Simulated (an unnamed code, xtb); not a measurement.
**Relative energy of two isomers of C5H11Cl**

Structure X: `CCC(C)(C)Cl`, a singlet. Structure Y: `CCC(Cl)CC`, a singlet. Both are isolated molecules in the gas phase, relaxed with B3LYP/6-31G*; the shapes shown needn't be the lowest conformers.

X (Å):

```xyz
17

C    -2.5945    0.3157    1.7828
C    -1.9736    0.9571    0.5323
C    -0.6151    0.3675    0.1074
C     0.4829    0.5912    1.1479
C    -0.7075   -1.1002   -0.3113
Cl   -0.1041    1.3210   -1.4148
H    -3.5528    0.7975    2.0059
H    -2.7907   -0.7531    1.6445
H    -1.9572    0.4318    2.6661
H    -2.6684    0.8577   -0.3097
H    -1.8421    2.0320    0.7029
H     1.4523    0.2550    0.7688
H     0.2577    0.0206    2.0569
H     0.5641    1.6492    1.4152
H     0.2499   -1.4535   -0.7049
H    -1.4721   -1.2440   -1.0808
H    -0.9674   -1.7200    0.5553
```

Y (Å):

```xyz
17

C     0.7808    0.2672   -0.2264
C    -0.2505   -0.1489    0.8256
C    -1.7101    0.0681    0.4221
C    -2.7071   -0.4904    1.4393
C    -4.1753   -0.4223    1.0115
Cl   -2.0224    1.8708    0.1756
H     0.7277    1.3403   -0.4320
H     0.6197   -0.2660   -1.1715
H     1.7949    0.0367    0.1181
H    -0.0628    0.3749    1.7714
H    -0.1415   -1.2230    1.0359
H    -1.8965   -0.3662   -0.5657
H    -2.4262   -1.5405    1.6071
H    -2.5645    0.0275    2.3961
H    -4.8179   -0.8826    1.7700
H    -4.5011    0.6128    0.8733
H    -4.3378   -0.9563    0.0672
```

**Question.** Which of the two would you expect CCSD(T)/def2-SVP + ΔMP2/def2-TZVPP electronic energies to favour?

**Answer.** Structure X; the calculation gives E(Y) − E(X) = +0.091 eV.

The same difference at several levels:

```tsv
level	geometry	E(Y) − E(X) (eV)	departure from the last row (eV)	job, with rough time for the two
GFN2-xTB	GFN2-xTB	+0.122	+0.031	optimisation
HF/STO-3G	GFN2-xTB	−0.009	−0.100	single point, 0.46 s
r2SCAN-D4/def2-SVP	GFN2-xTB	+0.071	−0.020	single point, 6.9 s
B3LYP/6-31G*	B3LYP/6-31G*	+0.015	−0.076	optimisation, 41 s
HF/def2-SVP	B3LYP/6-31G*	−0.021	−0.112	part of the CCSD(T) run
MP2/def2-SVP	B3LYP/6-31G*	+0.103	+0.012	part of the CCSD(T) run
CCSD(T)/def2-SVP	B3LYP/6-31G*	+0.083	−0.008	single point
CCSD(T)/def2-SVP + ΔMP2/def2-TZVPP	B3LYP/6-31G*	+0.091		single point, 2.3 min
```

As drawn, both hold the same kinds of bond in the same numbers. Structure X has 3 methyl groups, Y 2.

HF/STO-3G, B3LYP/6-31G*, HF/def2-SVP find them nearly level. The largest departure from CCSD(T)/def2-SVP + ΔMP2/def2-TZVPP is that of HF/def2-SVP, 0.112 eV. The last row adds to CCSD(T) the change of the MP2 difference between the two basis sets, here +0.008 eV.

With harmonic frequencies from B3LYP/6-31G* (ideal gas, rigid rotor, one conformer each, 298.15 K, 1 atm): the zero-point term adds +0.015 eV; ΔH is +0.107 and ΔG +0.087 eV.

The correlated steps freeze 10 core orbitals. Codes used: unnamed code, xtb 6.7.1; the last row on 2 threads of Arm Neoverse V2 on a shared host.

Wall times with 17 atoms in the input: unnamed code (12 runs), 0.22 s to 5 min each. They ran on 2 threads of Arm Neoverse V2. The times give a sense of scale. The machines were shared, and the unnamed code was a development build.
